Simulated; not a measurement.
Results of PBEsol (plane waves, PAW) for cubic perovskite KNbO3 (cubic high-temperature phase).

Settings: plane-wave cutoff 560 eV, 6×6×6 k mesh, perturbation theory, no spin polarisation, scalar-relativistic PAW data made under PBE.

Computed at the level's own relaxed cell.

```cif
data_KNbO3
_chemical_formula_sum 'K1 Nb1 O3'
_space_group_name_H-M_alt 'Pm-3m'
_space_group_IT_number 221
_space_group_name_Hall '-P 4 2 3'
_cell_length_a 3.98646
_cell_length_b 3.98646
_cell_length_c 3.98646
_cell_angle_alpha 90.000
_cell_angle_beta 90.000
_cell_angle_gamma 90.000
loop_
_atom_site_label
_atom_site_type_symbol
_atom_site_symmetry_multiplicity
_atom_site_Wyckoff_symbol
_atom_site_fract_x
_atom_site_fract_y
_atom_site_fract_z
_atom_site_occupancy
K1 K 1 a 0.00000 0.00000 0.00000 1
Nb1 Nb 1 b 0.50000 0.50000 0.50000 1
O1 O 3 c 0.00000 0.50000 0.50000 1
```

Harmonic phonon frequencies (cm⁻¹; i marks an imaginary mode; at Γ without the LO shift):

```tsv
q point	frequencies
Γ	202i 202i 202i 0 0 0 181 181 181 240 240 240 485 485 485
X	144i 144i 140 140 158 158 184 249 265 319 319 446 450 450 800
M	100i 151 154 154 159 257 257 319 319 389 392 392 427 481 847
R	142 142 142 173 173 173 349 349 349 411 411 411 426 426 880
```

Imaginary modes appear, so the structure is dynamically unstable at this level.

Note: the run warned that the k mesh is coarse for the response to a field; the relaxation could not lower the start's symmetry, so the cell can be a saddle point above a distorted one; the run finds an imaginary mode (202i cm⁻¹), so the cell is a saddle point at this level.
